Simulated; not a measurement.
The cluster Al3 (the lowest doublet isomer of a short search). The state is a doublet with charge 0. Geometry PBE0-D4/def2-TZVP, basis def2-TZVP.

Cartesian coordinates in Å:
```
Al 0.6306 1.2995 0.1295
Al -0.0821 -0.6400 -1.2987
Al -0.5485 -0.6595 1.1693
```

```tsv
run	HOMO (eV)	LUMO (eV)
A	-4.93	-2.98
B	-6.35	-1.50
C	-4.73	-3.28
D	-4.45	-3.54
E	-4.23	-3.66
F	-3.97	-3.55
```

The structure comes from a short search, and lower isomers may exist.

HOMO and LUMO are taken over both spins.

Q: The runs used BLYP, PBE, PBE0, r2SCAN, r2SCANh, ωB97M-V. Estimate which is which.

A: A PBE0 (25 % exact exchange); B ωB97M-V (range-separated); C r2SCANh (10 % exact exchange); D r2SCAN (0 % exact exchange); E PBE (0 % exact exchange); F BLYP (0 % exact exchange). Exact exchange lowers occupied and raises empty levels; among semilocal functionals meta-GGAs tend to open the gap a little, and such runs are hard to tell apart. The gap grows from 0.42 eV (BLYP) to 4.86 eV (ωB97M-V). At r2SCANh-D4/def2-TZVP, r2SCAN-D4/def2-TZVP the charge 0 doublet is spin-contaminated (final ⟨S²⟩ up to 0.99, 0.75 for a pure state).

Time and hardware: 6 timed runs behind this (inputs of 3 atoms) needed 0.9 to 37 s of wall time each (median 6 s), on 2 threads of Intel Xeon 6975P-C. Of these: PBE0-D4/def2-TZVP single point, 3.6 s; r2SCANh-D4/def2-TZVP single point, 37 s. This isn't a like-for-like benchmark. The hosts were shared with other jobs. The program was a development build.
